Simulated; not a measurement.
Related cells compared by their lattice constants.

Cell A: Sc5Si3 (P6₃/mcm), 16 atoms in the cell; this is a cell whose start was taken from, or built on, an entry of a structure database, and that this text hasn't matched to a measured one, k-point mesh 6×6×6 on the run's own vectors.
```xyz
16
Lattice="0.0000 0.0000 5.8280 7.8962 0.0000 0.0000 -3.9481 6.8383 0.0000" Properties=species:S:1:pos:R:3 pbc="T T T"
Sc    -2.9915     5.1814     4.3710
Sc     6.9396     1.6569     1.4570
Sc     1.9132     0.0000     1.4570
Sc     5.9830     0.0000     4.3710
Sc     0.9566     1.6569     4.3710
Sc     2.9915     5.1814     1.4570
Sc     0.0000     4.5589     2.9140
Sc     3.9481     2.2794     2.9140
Sc     3.9481     2.2794     0.0000
Sc     0.0000     4.5589     0.0000
Si     3.1180     0.0000     4.3710
Si     4.7783     0.0000     1.4570
Si     1.5590     2.7002     1.4570
Si     2.3891     4.1381     4.3710
Si     6.3373     2.7002     4.3710
Si     5.5071     4.1381     1.4570
```

Cell B: Y5Si3 (P6₃/mcm), 16 atoms in the cell, the relaxed perfect crystal repeated, atoms not moved again; this is a cell whose start was taken from, or built on, an entry of a structure database, and that this text hasn't matched to a measured one, k-point mesh 4×4×5 on the run's own vectors.

Cell C: La5Si3 (P6₃/mcm), 16 atoms in the cell; this is a cell whose start was taken from, or built on, an entry of a structure database, and that this text hasn't matched to a measured one, k-point mesh 6×6×6 on the run's own vectors.
```
La5Si3
1.0
    0.00000     0.00000     6.86735
    8.96013     0.00000     0.00000
   -4.48007     7.75970     0.00000
La Si
10 6
Direct
  0.00000   0.33333   0.66667
  0.00000   0.66667   0.33333
  0.50000   0.66667   0.33333
  0.50000   0.33333   0.66667
  0.75000   0.74772   0.00000
  0.25000   0.25228   0.00000
  0.25000   0.74772   0.74772
  0.75000   0.25228   0.25228
  0.75000   0.00000   0.74772
  0.25000   0.00000   0.25228
  0.75000   0.39108   0.00000
  0.25000   0.60892   0.00000
  0.25000   0.39108   0.39108
  0.75000   0.60892   0.60892
  0.75000   0.00000   0.39108
  0.25000   0.00000   0.60892
```

Plane-wave PAW calculations with the program, its PAW set soft_1. Each column's cells are at rest at that level; cells on a host keep its relaxed lattice. Cells are local rest points, mostly with their start's symmetry. The meshes named are those of the closing points. Distinct lengths of the conventional cell; for sheets those of the run's cell.

Values (Å):

```csv
system,PBE
A,"7.896, 5.828"
B,"8.452, 6.381"
C,"8.960, 6.867"
```

With PBE the first length is lowest for A and highest for C.
